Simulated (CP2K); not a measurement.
# CH3 (methyl radical): UPBE/cc-pVTZ

Aim: the vertical doublet–quartet gap of CH3 (methyl radical) at UPBE/cc-pVTZ, from 2 runs. 

The results are computed with CP2K 2026.2.

1 further run of the same task is left out (set aside as unsound or not needed).

## 1. Starting point

The species is CH3 (4 atoms), meant as a doublet with charge 0. As SMILES, `[CH3]`. The coordinates come from a PBE0-D4/def2-TZVP relaxation.

Bond lengths: C1–H2 1.080 Å, C1–H3 1.080 Å, C1–H4 1.080 Å. Angles: H2–C1–H3 120.0°, H2–C1–H4 120.0°, H3–C1–H4 120.0°.

## 2. A single-point energy at UPBE/cc-pVTZ

Input file job.inp:

```
&GLOBAL
  PROJECT job
  RUN_TYPE ENERGY
  PRINT_LEVEL MEDIUM
&END GLOBAL

&FORCE_EVAL
  METHOD QUICKSTEP
  &DFT
    BASIS_SET_FILE_NAME ./cc_pvtz.basis
    POTENTIAL_FILE_NAME POTENTIAL
    MULTIPLICITY 2
    UKS T
    &QS
      METHOD GAPW
      EPS_DEFAULT 1.0E-10
    &END QS
    &MGRID
      CUTOFF 280
      REL_CUTOFF 50
      NGRIDS 4
    &END MGRID
    &POISSON
      PERIODIC NONE
      POISSON_SOLVER MULTIPOLE
    &END POISSON
    &SCF
      SCF_GUESS ATOMIC
      EPS_SCF 1.0E-06
      MAX_SCF 30
      &OT
        MINIMIZER DIIS
        PRECONDITIONER FULL_SINGLE_INVERSE
      &END OT
      &OUTER_SCF
        EPS_SCF 1.0E-06
        MAX_SCF 5
      &END OUTER_SCF
    &END SCF
    &XC
      &XC_FUNCTIONAL
        &GGA_X_PBE
        &END GGA_X_PBE
        &GGA_C_PBE
        &END GGA_C_PBE
      &END XC_FUNCTIONAL
    &END XC
    &PRINT
      &MOMENTS
        PERIODIC F
        REFERENCE COM
        MAX_MOMENT 1
      &END MOMENTS
      &MO_CUBES
        NLUMO 3
        NHOMO -1
        WRITE_CUBE F
      &END MO_CUBES
      &LOWDIN ON
      &END LOWDIN
      &HIRSHFELD OFF
      &END HIRSHFELD
    &END PRINT
  &END DFT
  &SUBSYS
    &CELL
      ABC 8.7 8.6 8.2
      PERIODIC NONE
    &END CELL
    &COORD
      C      0.000000     0.000000     0.000000
      H      0.091200     0.901900     0.587200
      H     -0.883200    -0.167600    -0.598700
      H      0.792000    -0.734300     0.011400
    &END COORD
    &TOPOLOGY
      &CENTER_COORDINATES
      &END CENTER_COORDINATES
    &END TOPOLOGY
    &KIND C
      BASIS_SET cc-pVTZ
      POTENTIAL ALL
      LEBEDEV_GRID 194
      RADIAL_GRID 100
    &END KIND
    &KIND H
      BASIS_SET cc-pVTZ
      POTENTIAL ALL
      LEBEDEV_GRID 194
      RADIAL_GRID 100
    &END KIND
  &END SUBSYS
&END FORCE_EVAL
```

Launch:

```console
$ OMP_NUM_THREADS=1 cp2k.psmp job.inp > job.out
```

What it wrote (excerpt; [...] marks lines left out):

```text
CP2K| version string:                                       CP2K version 2026.2
[...]
 GLOBAL| Method name                                                        CP2K
[...]
 GLOBAL| Run type                                                         ENERGY
[...]
 DFT| Spin unrestricted (spin-polarized) Kohn-Sham calculation               UKS
 DFT| Multiplicity                                                             2
[...]
 DFT| Charge                                                                   0
[...]
 FUNCTIONAL| GGA_X_PBE:
[...]
 FUNCTIONAL| GGA_C_PBE:
[...]
 QS| Method:                                                                GAPW
[...]
 QS| Density cutoff [a.u.]:                                                140.0
[...]
 QS| Relative density cutoff [a.u.]:                                        25.0
[...]
                             - Atoms:                                          4
[...]
                             - Spherical basis functions:                     72
[...]
 Number of electrons:                                                          5
[...]
     1 OT DIIS     0.80E-01    2.0     0.30231293       -38.8332559662 -3.88E+01
[...]
     1 OT DIIS     0.80E-01    3.9     0.00000095       -39.7876218493 -3.38E-11
  *** SCF run converged in     1 steps ***
[...]
  Overlap energy of the core charge distribution:               0.00000339921632
  Self energy of the core charge distribution:                -33.34416849565939
  Core Hamiltonian energy:                                     -5.83715743938283
  Hartree energy:                                              13.62600003307640
  Exchange-correlation energy:                                 -2.97260390884548
[...]
                     Mulliken Population Analysis
 #  Atom  Element  Kind  Atomic population (alpha,beta) Net charge  Spin moment
       1     C        1         3.726685     2.645966    -0.372652     1.080719
       2     H        2         0.424400     0.451292     0.124308    -0.026891
       3     H        2         0.424411     0.451320     0.124268    -0.026909
       4     H        2         0.424503     0.451422     0.124075    -0.026918
 # Total charge and spin        5.000000     4.000000     0.000000     1.000000
[...]
  Dipole moment [Debye]
    X= -0.1670688E-03 Y=  0.3653006E-03 Z= -0.7639151E-04  Total=      0.0004089
[...]
 HOMO - LUMO gap [eV] :    7.137180
 ENERGY| Total FORCE_EVAL ( QS ) energy [hartree]            -39.787621849331146
[...]
```

Wall time 2.1 min (1 thread of Intel Xeon Platinum 8259CL at 2.50GHz (Skylake/Cascade Lake), shared host); peak memory 0.54 GiB.

## 3. The quartet, same level

Input file molecule.xyz:

```xyz
4

C      0.000000     0.000000     0.000000
H      0.091200     0.901900     0.587200
H     -0.883200    -0.167600    -0.598700
H      0.792000    -0.734300     0.011400
```

Input file calc.inp:

```
&GLOBAL
   PROJECT_NAME calc
   RUN_TYPE ENERGY
   PRINT_LEVEL MEDIUM
&END GLOBAL

&FORCE_EVAL
   METHOD Quickstep
   &DFT
      BASIS_SET_FILE_NAME ./cc_pvtz.basis
      POTENTIAL_FILE_NAME POTENTIAL
      MULTIPLICITY 4
      UKS T
      &QS
         METHOD GAPW
         EPS_DEFAULT 1.0E-10
      &END QS
      &MGRID
         CUTOFF 280
         REL_CUTOFF 50
         NGRIDS 4
      &END MGRID
      &POISSON
         PERIODIC NONE
         POISSON_SOLVER MULTIPOLE
      &END POISSON
      &SCF
         SCF_GUESS ATOMIC
         EPS_SCF 1.0E-06
         MAX_SCF 50
         &OT
            MINIMIZER CG
            PRECONDITIONER FULL_ALL
         &END OT
         &OUTER_SCF
            EPS_SCF 1.0E-06
            MAX_SCF 8
         &END OUTER_SCF
      &END SCF
      &XC
         &XC_FUNCTIONAL
            &GGA_X_PBE
            &END GGA_X_PBE
            &GGA_C_PBE
            &END GGA_C_PBE
         &END XC_FUNCTIONAL
      &END XC
      &PRINT
         &MOMENTS
            PERIODIC F
            REFERENCE COM
            MAX_MOMENT 1
         &END MOMENTS
         &MO_CUBES
            NLUMO 5
            NHOMO -1
            WRITE_CUBE F
         &END MO_CUBES
         &LOWDIN ON
         &END LOWDIN
         &HIRSHFELD OFF
         &END HIRSHFELD
      &END PRINT
   &END DFT
   &SUBSYS
      &CELL
         ABC 8.7 8.6 8.2
         PERIODIC NONE
      &END CELL
      &TOPOLOGY
         COORD_FILE_NAME molecule.xyz
         COORD_FILE_FORMAT XYZ
         &CENTER_COORDINATES
         &END CENTER_COORDINATES
      &END TOPOLOGY
      &KIND C
         BASIS_SET cc-pVTZ
         POTENTIAL ALL
         LEBEDEV_GRID 194
         RADIAL_GRID 100
      &END KIND
      &KIND H
         BASIS_SET cc-pVTZ
         POTENTIAL ALL
         LEBEDEV_GRID 194
         RADIAL_GRID 100
      &END KIND
   &END SUBSYS
&END FORCE_EVAL
```

Launch:

```console
$ OMP_NUM_THREADS=1 cp2k.psmp calc.inp > calc.out
```

What it wrote (excerpt; [...] marks lines left out):

```text
CP2K| version string:                                       CP2K version 2026.2
[...]
 GLOBAL| Method name                                                        CP2K
[...]
 GLOBAL| Run type                                                         ENERGY
[...]
 DFT| Spin unrestricted (spin-polarized) Kohn-Sham calculation               UKS
 DFT| Multiplicity                                                             4
[...]
 DFT| Charge                                                                   0
[...]
 FUNCTIONAL| GGA_X_PBE:
[...]
 FUNCTIONAL| GGA_C_PBE:
[...]
 QS| Method:                                                                GAPW
[...]
 QS| Density cutoff [a.u.]:                                                140.0
[...]
 QS| Relative density cutoff [a.u.]:                                        25.0
[...]
                             - Atoms:                                          4
[...]
                             - Spherical basis functions:                     72
[...]
 Number of electrons:                                                          6
[...]
     1 OT CG       0.15E+00    2.0     0.09111542       -38.2295949008 -3.82E+01
[...]
    41 OT CG       0.38E+00    1.9     0.00000054       -39.3911267693 -1.95E-10
  *** SCF run converged in    41 steps ***
[...]
  Overlap energy of the core charge distribution:               0.00000339921632
  Self energy of the core charge distribution:                -33.34416849565939
  Core Hamiltonian energy:                                     -5.80733480289523
  Hartree energy:                                              13.86598385889775
  Exchange-correlation energy:                                 -2.85640777832788
[...]
                     Mulliken Population Analysis
 #  Atom  Element  Kind  Atomic population (alpha,beta) Net charge  Spin moment
       1     C        1         3.332861     2.206805     0.460335     1.126056
       2     H        2         0.720839     0.342202    -0.063040     0.378637
       3     H        2         0.720672     0.342057    -0.062729     0.378615
       4     H        2         1.225629     0.108937    -0.334566     1.116692
 # Total charge and spin        6.000000     3.000000    -0.000000     3.000000
[...]
  Dipole moment [Debye]
    X= -0.8545753E+00 Y=  0.7918929E+00 Z= -0.1267964E-01  Total=      1.1651412
[...]
 HOMO - LUMO gap [eV] :    0.567462
 ENERGY| Total FORCE_EVAL ( QS ) energy [hartree]            -39.391126769299802
[...]
```

Wall time 2.1 min (1 thread of Intel Xeon Platinum 8259CL at 2.50GHz (Skylake/Cascade Lake), shared host); peak memory 0.54 GiB.

## 4. What came out

At UPBE/cc-pVTZ:

| quantity | value |
| --- | --- |
| doublet: total energy | -39.78762 Eh |
| doublet: dipole moment | 0.00 D |
| doublet: HOMO energy (highest over α and β) | -5.33 eV |
| doublet: LUMO energy (lowest over α and β) | -2.77 eV |
| doublet: ⟨S²⟩ | 0.754 |
| quartet: total energy | -39.39113 Eh |
| quartet: dipole moment | 1.17 D |
| quartet: HOMO energy (highest over α and β) | -1.17 eV |
| quartet: ⟨S²⟩ | 3.753 |
| vertical energy of the quartet above the doublet | 10.789 eV |

In words: At this shape the quartet lies 10.79 eV (1041 kJ/mol) above the doublet.
